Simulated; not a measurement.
# BH3F (doublet): trial inputs and their diagnosis at distance B1–H4 along a hydrogen transfer = 1.286 Å

2 inputs are run for BH3F (doublet) as typed; the log has to tell whether the result can be used and what must change.

The runs use an electronic-structure code, Gaussian basis; the settings change from run to run.

### Step 1. The system

The geometry derives from fragments relaxed apart (PBE0/def2-TZVP) and kept rigid, so it is no stationary point. A hydrogen atom is moved between rigid fragments.

5 atoms, charge 0, spin multiplicity 2.

Atoms are counted from 1 here; the program's logs count them from 0.

Bond lengths: B1–H2 1.193 Å, B1–H3 1.193 Å, B1–H4 1.286 Å, H4–F5 1.132 Å. Angles: H2–B1–H3 120.0°, H2–B1–H4 120.0°, H3–B1–H4 120.0°, B1–H4–F5 180.0°.

### Step 2. Try 1

in.yaml reads:

```yaml
crystal:
  periodic: [false, false, false]
  atoms:
    - {symbol: B, position_ang: [-1.401976, 0.000000, 0.000000]}
    - {symbol: H, position_ang: [-1.998710, 1.033571, 0.000000]}
    - {symbol: H, position_ang: [-1.998710, -1.033571, 0.000000]}
    - {symbol: H, position_ang: [-0.115976, 0.000000, 0.000000]}
    - {symbol: F, position_ang: [1.016024, 0.000000, 0.000000]}
basis:
  gaussian: {orbitals: STO-3G}
magnetization: {spin_polarized: false, initial_magnetization: 1}
hamiltonian: {xc: pbe0}
correlation: {method: fic_mrcisd_q, electrons: outside_noble_gas, active_space: {window: {electrons: 3, orbitals: 3}}}
```

On the command line:

```
> dft run in.yaml --threads 1 --pin off --events-out ev --progress --plain --max-ram 2393MiB
```

Log:

```text
Error: invalid value for `correlation.active_space`: it starts from restricted Hartree–Fock orbitals; set hamiltonian.xc: hf without magnetization.spin_polarized
```

It took 0.03 s on 1 thread of Arm Neoverse V2, shared host.

What is wrong: The run was refused. An active space is asked on a functional's orbitals. Fix: start from Hartree-Fock.

### Step 3. Try 2

in.yaml reads:

```yaml
crystal:
  periodic: [false, false, false]
  atoms:
    - {symbol: B, position_ang: [-1.401976, 0.000000, 0.000000]}
    - {symbol: H, position_ang: [-1.998710, 1.033571, 0.000000]}
    - {symbol: H, position_ang: [-1.998710, -1.033571, 0.000000]}
    - {symbol: H, position_ang: [-0.115976, 0.000000, 0.000000]}
    - {symbol: F, position_ang: [1.016024, 0.000000, 0.000000]}
basis:
  gaussian: {orbitals: 6-31G, point_charges: [{charge: 1.00, position_ang: [5.111, 0.715, 0.244]}]}
magnetization: {spin_polarized: false, initial_magnetization: 1}
hamiltonian: {xc: r2scan}
correlation: {active_space: {window: {electrons: 3, orbitals: 3}}}
scf: {lower_state_search: full}
```

Launched as before.

Log:

```text
Error: invalid value for `correlation.active_space`: it starts from restricted Hartree–Fock orbitals; set hamiltonian.xc: hf without magnetization.spin_polarized
```

Run time: 0.03 s. Hardware: 1 thread of Arm Neoverse V2, shared host.

What is wrong: The run was refused. An active space is asked on a functional's orbitals. Cure: start from Hartree-Fock.

### Step 4. Summary

```
try                 level    ended                                                cause    time
  1  MRCISD+Q(3,3)/STO-3G  refused  an active space is asked on a functional's orbitals  0.03 s
  2     CASSCF(3,3)/6-31G  refused  an active space is asked on a functional's orbitals  0.03 s
```

2 refused.
